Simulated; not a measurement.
A nudged elastic band was laid between two geometries of CH3AlB (6 atoms, charge 0, multiplicity 2).

Level of theory: UKS B3LYP-D4/def2-SVP.

* movable images: 7
* climbing image: yes
* spring: 5.0 eV/Å²
* optimiser: quadratic models (default)
* start path: through a guess of the saddle point
* force threshold: 0.05 eV/Å
* iteration limit: 60
* end points: relaxed

First end point:

```xyz
6
Properties=species:S:1:pos:R:3
C 0.585 -0.128 -1.239
B -0.016 0.049 0.018
Al -0.895 0.667 1.747
H 0.900 -1.109 -1.614
H 0.767 0.707 -1.927
H -1.340 -0.186 3.015
```

Last end point:

```xyz
6
Properties=species:S:1:pos:R:3
C 0.268 -0.157 -0.538
B -0.321 -0.252 0.785
Al -0.446 1.797 0.389
H 0.645 -1.048 -1.065
H 0.429 0.726 -1.192
H -0.575 -1.067 1.621
```

(1) Which bonds break or form, and what moves?

(2) Give the energies along the band, and the barrier.

(3) What is the geometry of the highest image?

(4) What are the harmonic wavenumbers there?

Answers

(1) Bonds broken: Al3–H6. Bonds formed: B2–H6.

(2) It converged. The highest image is number 3 of 0 to 8, 0.78 eV above the first end and 1.51 eV above the last; the last end lies 0.74 eV below the first. A vibrational analysis at the climbing image gives one clearly imaginary mode, 944i cm⁻¹: a first-order saddle point.

| image | path coordinate (Å) | energy (eV) | Al3–H6 (Å) | B2–H6 (Å) |
| --- | --- | --- | --- | --- |
| 0 | 0.00 | 0.00 | 1.59 | 3.29 |
| 1 | 0.73 | 0.08 | 1.59 | 3.07 |
| 2 | 1.45 | 0.33 | 1.60 | 2.65 |
| 3 | 2.18 | 0.78 | 1.68 | 1.91 |
| 4 | 2.72 | -0.14 | 1.97 | 1.30 |
| 5 | 3.26 | -0.33 | 2.32 | 1.23 |
| 6 | 3.80 | -0.42 | 2.69 | 1.21 |
| 7 | 4.35 | -0.58 | 2.94 | 1.20 |
| 8 | 4.89 | -0.74 | 3.12 | 1.20 |

(3) 
```xyz
6
Properties=species:S:1:pos:R:3
C 0.438 -0.103 -0.929
B -0.176 0.503 0.191
Al -1.029 0.944 1.908
H 0.658 -1.172 -0.998
H 0.728 0.493 -1.802
H -0.620 -0.666 1.630
```

(4) 944i, 172, 271, 548, 660, 717, 785, 1285, 1524, 1621, 3136, 3225 cm⁻¹.

The run took 11 min on 1 thread of Arm Neoverse N1, on a shared host, peak memory 0.14 GiB.
